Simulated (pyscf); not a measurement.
One four-centre exchange on the singlet surface with elements of a group swapped. ωB97M-D3(BJ)/def2-TZVP, eV, from the separated reactants. Optimised with ωB97X-D3(BJ)/def2-SVP in PySCF.

```json
[
 {"step": "H₃Si–AsH–GaH₂ + H₂ -> H₃Si–AsH₂ + GaH₃", "barrier": "[?]", "reaction energy": "[?]", "imaginary mode (i cm⁻¹)": "1267"},
 {"step": "H₃Si–PH–GaH₂ + H₂ → H₃Si–PH₂ + GaH₃", "barrier": "1.28", "reaction energy": "+0.36", "imaginary mode (i cm⁻¹)": "1322"},
 {"step": "H₂Ga–AsH–GeH₃ + H₂ → H₃Ge–AsH₂ + GaH₃", "barrier": "1.28", "reaction energy": "+0.46", "imaginary mode (i cm⁻¹)": "1273"}
]
```

Problem. Some entries are withheld; supply them.

Solution. 
- H₃Si–AsH–GaH₂ + H₂ -> H₃Si–AsH₂ + GaH₃, barrier: 1.26
- H₃Si–AsH–GaH₂ + H₂ -> H₃Si–AsH₂ + GaH₃, reaction energy: +0.49

Row 1: Free H₃Si–AsH–GaH₂ is folded, with a Ga–Si contact that free H₃Si–PH–GaH₂ lacks in the minimum used here, so the two rows differ in the reactant's shape as well as in the element. On the product side the descent ends in a complex, 0.28 eV under the separated species and 0.81 eV under the saddle at ωB97X-D3(BJ)/def2-TZVP. Row 2: On the product side the descent ends in a complex, 0.24 eV under the separated species and 0.94 eV under the saddle at ωB97X-D3(BJ)/def2-TZVP. Row 3: On the reactant side the descent ends in a weak complex with H₂, whose Ga–Ge contact is already there in free H₂Ga–AsH–GeH₃, 0.07 eV under the separated species and 1.43 eV under the saddle at ωB97X-D3(BJ)/def2-TZVP. On the product side the descent ends in a complex, 0.29 eV under the separated species and 0.85 eV under the saddle at ωB97X-D3(BJ)/def2-TZVP. Each row is the saddle that its search found. Elements up to Kr have no core potential and no relativistic terms here.
